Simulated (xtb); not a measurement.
C2H4O, charge -1, doublet, geometry from GFN2-xTB (a state made from the parent by changing its charge; the spin is typed, not shown lowest). Base run: xtb 6.7.1 with GFN2-xTB.

Input for xtb:
```
$ xtb mol.xyz --gfn 2 --chrg -1 --uhf 1 --json

# file mol.xyz
7

C     -1.13476598     0.25784756    -0.25099192
C      0.36198166     0.35640755    -0.01106710
O      1.07559005    -0.71141430     0.25414264
H     -1.50040415     1.13887403    -0.79825238
H     -1.75110752     0.18608445     0.67484997
H     -1.35551011    -0.63291487    -0.84402764
H      0.63900719     1.31374005     0.50664315
```

The base run was repeated with changes; each row names its change, and settings that it needs were set with it.

| change | ΔE vs base (kcal/mol) | SCF cycles |
|---|---|---|
| base | 0.000 | 10 |
| charge = 1; multiplicity = 2 | 444.7 | 11 |
| charge = -2; multiplicity = 1 | 110.5 | 10 |
| charge = -1; multiplicity = 6 | 676.4 | 15 |
| charge = 0; multiplicity = 1 | 92.4 | 10 |
| charge = -1; multiplicity = 4 | 299.3 | 11 |
| charge = 0; multiplicity = 3 | 166.2 | 10 |

All states are at the same geometry, so the differences are vertical. In GFN-xTB differences between charges lack an empirical shift and aren't ionisation energies, and spin states lack spin polarisation.
